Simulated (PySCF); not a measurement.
## C4H6O: core ionisation energies

Species: C4H6O.
Bonds: C1–O2, O2–C3, C3–C4, C4–C5 (double), C3–C5. Hydrogens: H6, H7, H8 on C1; H9 on C3; H10 on C4; H11 on C5.

Computed, not measured: PySCF 2.14.0, delta-SCF UKS SCAN, pcX-2 on the ionised atom, pcseg-1 elsewhere, spin-free X2C. Vertical ΔSCF values, vacuum level as zero.

What binding energy does each computed site have?

```json
{"atom(s)": "O2", "environment": "ether oxygen", "level": "O 1s", "binding energy (eV)": "538.13", "above the level's lowest (eV)": "0.00", "count": "1"}
{"atom(s)": "C3", "environment": "sp3 carbon bound to oxygen", "level": "C 1s", "binding energy (eV)": "292.40", "above the level's lowest (eV)": "+1.44", "count": "1"}
{"atom(s)": "C1", "environment": "methoxy carbon", "level": "C 1s", "binding energy (eV)": "292.04", "above the level's lowest (eV)": "+1.08", "count": "1"}
{"atom(s)": "C4/C5", "environment": "alkene CH carbon", "level": "C 1s", "binding energy (eV)": "290.96", "above the level's lowest (eV)": "0.00", "count": "2"}
```

The listed C 1s values span 1.44 eV, from C4/C5 (bonded to C (double bond), C and H) to C3 (bonded to O, 2 C and H). Summing the Pauling electronegativity differences to the bonded atoms, each weighted by its formal bond order, gives -0.35 for the lowest site and +0.54 for the highest; no listed site has a larger sum than the highest.

Give the binding energy of C 1s of C3 in hartree and in kJ/mol.

292.40 eV = 10.7455 Eh = 28212 kJ/mol.

One atom of each set of topologically equivalent atoms was ionised and stands for the set; in this conformer not all members are related by symmetry, and their own values weren't computed. One conformer (not necessarily the lowest) at the PBE0-D3(BJ)/def2-SVP geometry, without solvent, vibrations or thermal averaging.

The values belong to the conformer `[CH3:1][O:2][CH:3]1[CH:4]=[CH:5]1`: C1–O2–C3–C4 -150°.

Run time: the PySCF run behind this (11 atoms in its input) needed 28 s of wall time on one thread (processor not recorded).
